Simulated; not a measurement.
**Nudged elastic band run: CH6BCl**

Input file:

```yaml
crystal:
  periodic: [false, false, false]
  atoms:
    - { symbol: B, position_ang: [0.029552, 0.195291, 0.289372] }
    - { symbol: C, position_ang: [0.063547, 0.436243, 1.835538] }
    - { symbol: H, position_ang: [-0.871774, 0.207582, 2.359321] }
    - { symbol: H, position_ang: [0.904981, -0.034988, 2.356407] }
    - { symbol: H, position_ang: [0.212954, 1.526048, 1.951245] }
    - { symbol: H, position_ang: [1.043999, 0.034086, -0.327392] }
    - { symbol: H, position_ang: [-0.99412, 0.296936, -0.32492] }
    - { symbol: Cl, position_ang: [-0.35868, -2.869969, 0.369469] }
    - { symbol: H, position_ang: [-0.46446, -2.978028, 1.65056] }
basis:
  gaussian: { orbitals: "6-31G*" }
hamiltonian:
  xc: b3lyp
neb:
  order_check: false
  images: 7
  f_tol: 0.03
  max_iterations: 60
  final_atoms:
    - { symbol: B, position_ang: [-0.08848844, -0.70876505, -0.90356983] }
    - { symbol: C, position_ang: [-0.00160695, 0.05517268, 2.76314979] }
    - { symbol: H, position_ang: [-0.87556551, 0.36213042, 3.34349451] }
    - { symbol: H, position_ang: [0.88808943, 0.08223916, 3.39760861] }
    - { symbol: H, position_ang: [0.13314875, 0.74044997, 1.92131034] }
    - { symbol: H, position_ang: [1.01800553, -0.27404069, -0.88055307] }
    - { symbol: H, position_ang: [-1.06687265, -0.03379436, -0.87288152] }
    - { symbol: Cl, position_ang: [-0.28899658, -2.44708514, -1.00231757] }
    - { symbol: H, position_ang: [-0.15171457, -0.96310599, 2.39335873] }
  initial_path:
    images:
      - { positions_ang: [[0.029552, 0.195291, 0.289372], [0.063547, 0.436243, 1.835538], [-0.871774, 0.207582, 2.359321], [0.904981, -0.034988, 2.356407], [0.212954, 1.526048, 1.951245], [1.043999, 0.034086, -0.327392], [-0.99412, 0.296936, -0.32492], [-0.35868, -2.869969, 0.369469], [-0.46446, -2.978028, 1.65056]] }
      - { positions_ang: [[0.02129478, 0.13996255, 0.21503457], [0.04824563, 0.3318793, 1.86202816], [-0.90284398, 0.0851732, 2.34998904], [0.87155102, -0.19709796, 2.34879137], [0.21849898, 1.40638296, 2.0353737], [1.03931003, 0.01570164, -0.3970188], [-1.0045269, 0.21271691, -0.39362418], [-0.33836553, -2.66272683, 0.45721161], [-0.38716504, -2.51879077, 1.68181453]] }
      - { positions_ang: [[0.01303756, 0.0846341, 0.14069713], [0.03294426, 0.22751559, 1.88851832], [-0.93391395, -0.0372356, 2.34065708], [0.83812104, -0.35920792, 2.34117575], [0.22404395, 1.28671792, 2.1195024], [1.03462107, -0.00268272, -0.4666456], [-1.0149338, 0.12849782, -0.46232836], [-0.31805106, -2.45548466, 0.54495422], [-0.30987007, -2.05955353, 1.71306907]] }
      - { positions_ang: [[0.00478035, 0.02930565, 0.0663597], [0.0176429, 0.12315189, 1.91500848], [-0.96498393, -0.15964439, 2.33132511], [0.80469106, -0.52131788, 2.33356012], [0.22958893, 1.16705288, 2.2036311], [1.0299321, -0.02106709, -0.53627239], [-1.0253407, 0.04427874, -0.53103254], [-0.29773659, -2.24824249, 0.63269682], [-0.23257511, -1.6003163, 1.7443236]] }
      - { positions_ang: [[-0.00347687, -0.0260228, -0.00797773], [0.00234153, 0.01878818, 1.94149864], [-0.9960539, -0.28205319, 2.32199315], [0.77126107, -0.68342784, 2.32594449], [0.23513391, 1.04738784, 2.2877598], [1.02524313, -0.03945145, -0.60589919], [-1.0357476, -0.03994035, -0.59973673], [-0.27742212, -2.04100032, 0.72043943], [-0.15528015, -1.14107907, 1.77557814]] }
      - { positions_ang: [[-0.02472977, -0.19670836, -0.23187576], [0.00135441, 0.02788431, 2.14691143], [-0.96593181, -0.12100729, 2.57736849], [0.80046816, -0.49201109, 2.59386052], [0.20963762, 0.97065337, 2.19614744], [1.02343373, -0.09809876, -0.67456266], [-1.04352886, -0.03840385, -0.66802292], [-0.28031574, -2.14252153, 0.28975018], [-0.15438875, -1.0965858, 1.93002328]] }
      - { positions_ang: [[-0.04598266, -0.36739393, -0.45577378], [0.00036729, 0.03698043, 2.35232421], [-0.93580971, 0.04003862, 2.83274383], [0.82967525, -0.30059434, 2.86177655], [0.18414133, 0.8939189, 2.10453507], [1.02162433, -0.15674607, -0.74322613], [-1.05131012, -0.03686735, -0.73630912], [-0.28320935, -2.24404273, -0.14093907], [-0.15349736, -1.05209253, 2.08446843]] }
      - { positions_ang: [[-0.06723555, -0.53807949, -0.6796718], [-0.00061983, 0.04607656, 2.557737], [-0.90568761, 0.20108452, 3.08811917], [0.85888234, -0.10917759, 3.12969258], [0.15864504, 0.81718443, 2.01292271], [1.01981493, -0.21539338, -0.8118896], [-1.05909138, -0.03533086, -0.80459532], [-0.28610297, -2.34556394, -0.57162832], [-0.15260597, -1.00759926, 2.23891358]] }
      - { positions_ang: [[-0.08848844, -0.70876505, -0.90356983], [-0.00160695, 0.05517268, 2.76314979], [-0.87556551, 0.36213042, 3.34349451], [0.88808943, 0.08223916, 3.39760861], [0.13314875, 0.74044997, 1.92131034], [1.01800553, -0.27404069, -0.88055307], [-1.06687265, -0.03379436, -0.87288152], [-0.28899658, -2.44708514, -1.00231757], [-0.15171457, -0.96310599, 2.39335873]] }
```

Launched with:

```bash
$ dft run input.yaml --threads 1 --pin off --max-ram 2048MiB --backend cpu --events-out ev --progress --plain --runs-dir out
```

Output, in part (warnings, iteration lines, the closing report on the highest movable image, with atoms numbered from 0):

```
NEB end point (image 0): max|allowed force component| = 2.985e-2 eV/Å (the criterion of neb.relax_end_points is 1.000e-2)
NEB end point (image 8): max|allowed force component| = 2.364e-3 eV/Å (the criterion of neb.relax_end_points is 1.000e-2)
NEB iter   1: max|band force component| = 1.142e1 eV/Å  barrier→ = 3.5949 eV  barrier← = 4.8141 eV  Δτ_max = 0.2000 Å  (213 SCF iters)
NEB iter   2: max|band force component| = 2.721e0 eV/Å  barrier→ = 1.9697 eV  barrier← = 3.1889 eV  Δτ_max = 0.2000 Å  (187 SCF iters)
NEB iter   3: max|band force component| = 2.530e0 eV/Å  barrier→ = 1.4988 eV  barrier← = 2.7180 eV  Δτ_max = 0.2000 Å  (186 SCF iters)
NEB iter   4: max|band force component| = 2.567e0 eV/Å  barrier→ = 1.0088 eV  barrier← = 2.2280 eV  Δτ_max = 0.1059 Å  (188 SCF iters)
NEB iter   5: max|band force component| = 1.694e0 eV/Å  barrier→ = 0.5983 eV  barrier← = 1.8175 eV  Δτ_max = 0.1016 Å  (180 SCF iters)
NEB iter   6: max|band force component| = 5.669e-1 eV/Å  barrier→ = 0.5796 eV  barrier← = 1.7988 eV  Δτ_max = 0.1978 Å  (175 SCF iters)
NEB iter   7: max|band force component| = 6.405e-1 eV/Å  barrier→ = 0.6407 eV  barrier← = 1.8599 eV  Δτ_max = 0.1001 Å  (172 SCF iters)
NEB iter   8: max|band force component| = 7.555e-1 eV/Å  barrier→ = 0.6150 eV  barrier← = 1.8342 eV  Δτ_max = 0.0498 Å  (171 SCF iters)
NEB iter   9: max|band force component| = 7.262e-1 eV/Å  barrier→ = 0.6154 eV  barrier← = 1.8346 eV  CI = image 3  Δτ_max = 0.1009 Å  (171 SCF iters)
NEB iter  10: max|band force component| = 5.440e-1 eV/Å  barrier→ = 0.7195 eV  barrier← = 1.9387 eV  CI = image 3  Δτ_max = 0.1021 Å  (173 SCF iters)
NEB iter  11: max|band force component| = 5.261e-1 eV/Å  barrier→ = 0.7644 eV  barrier← = 1.9835 eV  CI = image 3  Δτ_max = 0.0332 Å  (168 SCF iters)
NEB iter  12: max|band force component| = 2.286e-1 eV/Å  barrier→ = 0.7610 eV  barrier← = 1.9802 eV  CI = image 3  Δτ_max = 0.0502 Å  (169 SCF iters)
NEB iter  13: max|band force component| = 6.598e-2 eV/Å  barrier→ = 0.7587 eV  barrier← = 1.9779 eV  CI = image 3  Δτ_max = 0.0502 Å  (165 SCF iters)
NEB iter  14: max|band force component| = 4.296e-1 eV/Å  barrier→ = 0.7576 eV  barrier← = 1.9768 eV  CI = image 3  Δτ_max = 0.0251 Å  (163 SCF iters)
NEB iter  15: max|band force component| = 1.085e-1 eV/Å  barrier→ = 0.7568 eV  barrier← = 1.9760 eV  CI = image 3  Δτ_max = 0.0501 Å  (164 SCF iters)
NEB iter  16: max|band force component| = 5.198e-1 eV/Å  barrier→ = 0.7564 eV  barrier← = 1.9756 eV  CI = image 3  Δτ_max = 0.0251 Å  (157 SCF iters)
NEB iter  17: max|band force component| = 5.417e-2 eV/Å  barrier→ = 0.7563 eV  barrier← = 1.9754 eV  CI = image 3  Δτ_max = 0.0501 Å  (156 SCF iters)
NEB iter  18: max|band force component| = 1.754e-1 eV/Å  barrier→ = 0.7562 eV  barrier← = 1.9754 eV  CI = image 3  Δτ_max = 0.0247 Å  (154 SCF iters)
NEB iter  19: max|band force component| = 1.972e-2 eV/Å  barrier→ = 0.7562 eV  barrier← = 1.9753 eV  CI = image 3  Δτ_max = 0.0000 Å  (313 SCF iters)
Total energy: -14332.66006455 eV, -526.7155423462 hartree
Atom 0 at    -0.016693    -0.256217     0.266476 Å, force     0.001111    -0.001363    -0.000372 eV/Å
Atom 1 at    -0.008045     0.048387     1.937621 Å, force    -0.001235     0.000500    -0.004598 eV/Å
Atom 2 at    -0.941925    -0.046596     2.499801 Å, force     0.000604    -0.000105     0.001556 eV/Å
Atom 3 at     0.836717    -0.300134     2.539440 Å, force     0.001008     0.000259     0.000700 eV/Å
Atom 4 at     0.149365     1.123452     1.763764 Å, force     0.001050     0.000408     0.001382 eV/Å
Atom 5 at     1.065373    -0.168553    -0.212244 Å, force    -0.000195     0.000265    -0.000096 eV/Å
Atom 6 at    -1.011926     0.126296    -0.253945 Å, force    -0.000358    -0.000159    -0.000212 eV/Å
Atom 7 at    -0.328019    -2.443284     0.323335 Å, force     0.002156     0.002170    -0.000679 eV/Å
Atom 8 at    -0.178846    -1.270151     1.295352 Å, force    -0.004141    -0.001976     0.002319 eV/Å
Dipole moment:     0.044604     0.371836     0.414220 e Å
```

It converged. A vibrational analysis at the climbing image gives one clearly imaginary mode, 990i cm⁻¹: a first-order saddle point. The orbitals stay closed-shell, which can raise the energy where a bond breaks towards radicals; this wasn't checked here.

Final band (atoms are numbered from 1 in the order of the input):

```tsv
image	path coordinate (Å)	energy (kcal/mol)	B1–C2 (Å)	Cl8–H9 (Å)	B1–Cl8 (Å)
0	0.00	0.0	1.57	1.29	3.09
1	0.73	0.6	1.57	1.29	3.06
2	1.45	4.4	1.58	1.30	2.77
3	2.18	17.4	1.70	1.53	2.21
4	2.80	-5.8	2.09	2.01	1.89
5	3.42	-21.1	2.58	2.42	1.78
6	4.05	-26.5	3.00	2.83	1.76
7	4.67	-27.9	3.38	3.25	1.75
8	5.29	-28.1	3.75	3.71	1.75
```

The run took 6.6 min on 1 thread of Intel(R) Xeon(R) Platinum 8375C CPU @ 2.90GHz (Ice Lake) (shared host), peak memory 0.13 GiB.
